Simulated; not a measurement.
A geometry optimisation of C2H3F2− with PBE0-D3(BJ)/def2-SVPD

The starting geometry of this gas-phase singlet was optimised with GFN2-xTB; its bonds are those of `F[CH-]CF`.

```xyz
7

C    -0.9156   -2.9273    1.0047
C    -1.6529   -2.1660   -0.0426
F    -1.9401   -3.7230    1.7337
F    -1.4547   -2.7290   -1.3637
H    -0.6183   -2.1871    1.7860
H    -2.7552   -2.1588    0.0342
H    -1.2825   -1.1387   -0.1809
```

**Question.** Where would you expect an optimisation with PBE0-D3(BJ)/def2-SVPD to take it?

**Answer.** It loosens into C2H3F + F, which stay close as a complex (formulas without charges). Distances that change by over a tenth: C1–C2 (1.49 → 1.32 Å). Contacts that open: C2–F4 (1.45 → 2.70 Å).

The energy falls by 1.38 eV over 27 steps:

| step | E − E(last) (eV) |
| --- | --- |
| 1 | 1.379 |
| 4 | 1.301 |
| 7 | 1.290 |
| 10 | 1.120 |
| 13 | 0.660 |
| 15 | 0.418 |
| 18 | 0.308 |
| 21 | 0.073 |
| 24 | 0.002 |
| 27 | 0.000 |

Final geometry (Å):

```xyz
7

C    -1.3064   -2.6034    1.3450
C    -1.9559   -2.5321    0.1975
F    -1.8506   -3.1142    2.5040
F    -0.7866   -1.5093   -2.0168
H    -0.2799   -2.2765    1.5244
H    -2.9879   -2.9010    0.1658
H    -1.4518   -2.0933   -0.7485
```

The end wasn't checked by frequencies. Run with an electronic-structure code, 26 s on 2 threads of Arm Neoverse V2, with other jobs on the host.
